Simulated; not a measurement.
**Relaxing Zn₃Bi**

Computed with DFT PBE, scalar-relativistic, plane waves, PAW.

Zn₃Bi was placed on the TiAl3 (D0_22) structure type (I4/mmm, No. 139), with Bi in place of Ti, Zn in place of Al, at a guessed volume.

The final relaxation ran on this input, with the default PAW datasets:

```yaml
crystal:
  lattice:
    - [-2.1024175704, 2.1024175704, 4.6636027123]
    - [2.1024175704, -2.1024175704, 4.6636027123]
    - [2.1024175704, 2.1024175704, -4.6636027123]
  atoms:
    - { symbol: Zn, position: [0.5, 0.5, 0.0] }
    - { symbol: Zn, position: [0.25, 0.75, 0.5] }
    - { symbol: Zn, position: [0.75, 0.25, 0.5] }
    - { symbol: Bi, position: [0.0, 0.0, 0.0] }
basis:
  ecutwfc: 420
kpoints:
  mp_grid: { grid: [16, 16, 16] }
hamiltonian:
  xc: pbe
scf:
  occupations: { method: gaussian, width: 0.1 }
output:
  forces: true
  stress: true
  eigenvalues: true
  write_density: true
  write_potential: true
  elf: true
  volumetric_format: npy
relax:
  adjacent_minimum: "off"
  f_tol: 0.01
  max_steps: 80
  cell: { stress_tol: 0.05 }
```

Launched as:

```bash
dft run input.yaml --threads 1 --pin off --max-ram 2560MiB --backend cpu --events-out ev --progress --plain --runs-dir out
```

It took 11 min on 1 thread of AMD EPYC 7R43 64-Core Processor (Zen 3), with other jobs on the host, peak memory 0.96 GiB.

End of the output:

```
SCF converged after 8 iterations
Free energy (F): -22352.846655 eV
Harris-Foulkes:  -22352.846655 eV  (|F-HF|=7.28e-12)
Internal energy: -22352.839850 eV  (E = F + TS)
E sigma→0 (E₀):  -22352.843253 eV
Entropy (-TS):   -0.006805 eV (-1.701 meV/atom)
Fermi energy:    10.380906 eV
--- Per-component energies (eV) ---
  E_band       = 31.584051
  E_kinetic    = 693.284565
  E_local      = -6264.562001  (includes V_loc(G=0)·N_el)
  E_nonlocal   = 2397.118906
  E_hartree    = 2487.100630
  E_xc         = -561.901803
  E_vxc        = -298.553088  (∫ρ·V_xc dr)
  E_paw        = -16142.511228  (= ΣΔE_a)
  E_vpaw       = -1469.904250  (= ΣTr[D̂ρ^β])
  E_aug_tail   = -0.001500  (compensation charges beyond the density's cutoff)
  E_ewald      = -4961.367420
  E_smearing   = -0.006805  (= −TS)
  E_closure    =  0.000000  (closes the sum)
  Σ components = -22352.846655   (vs F -22352.846655, Δ=0.00e0)
--- Forces (eV/Å), atoms counted from 1 ---
  atom   1  Zn     0.00000000     0.00000000     0.00000000
  atom   2  Zn     0.00000000     0.00000000     0.00000000
  atom   3  Zn     0.00000000     0.00000000     0.00000000
  atom   4  Bi     0.00000000     0.00000000     0.00000000
  max |Σ_I F_I| component: 1.73e-17 eV/Å
--- Stress (GPa, compression-positive) ---
        0.021179       0.000000       0.000000
        0.000000       0.021179       0.000000
        0.000000       0.000000      -0.012037
  P = ⅓ Tr σ = 0.0101 GPa (0.101 kbar)
--- Relaxed structure (6 steps of the walk, 6 accepted, 1 SCFs on fresh bases) ---
  F+E_penalty+E_count = -22352.84665528 eV   max|allowed force component| = 1.041e-17 eV/Å   (the final SCF, on the basis selected at the relaxed cell)
  cell:  # Å, volume = 82.2458 Å³
    - [-2.162202, 2.162202, 4.398064]
    - [2.162202, -2.162202, 4.398064]
    - [2.162202, 2.162202, -4.398064]
  atoms:
    - { symbol: Zn, position: [0.5, 0.5, 0.000000] }
    - { symbol: Zn, position: [0.25, 0.75, 0.5] }
    - { symbol: Zn, position: [0.75, 0.25, 0.5] }
    - { symbol: Bi, position: [0.000000, 0.000000, 0.000000] }
```

Absolute energies hang on the potentials; compare differences alone.

The result has space group I4/mmm (No. 139). Zn on Wyckoff site b (1 atom of the primitive cell) has 4 Bi at 3.06 Å and 8 Zn at 3.08 Å; Zn on Wyckoff site d (2 atoms of the primitive cell) is coordinated by 8 Zn at 3.06–3.08 Å and 4 Bi at 3.08 Å; Bi is coordinated by 12 Zn at 3.06–3.08 Å.

Against the elements it lies at 0.20 eV/atom. Formation energies are uncorrected and refer to the elements' standard structures at the same level.

For metals, differences of a few meV/atom aren't resolved. Spin–orbit coupling is left out.

Symmetry constrained the relaxation, so the result can be a saddle point.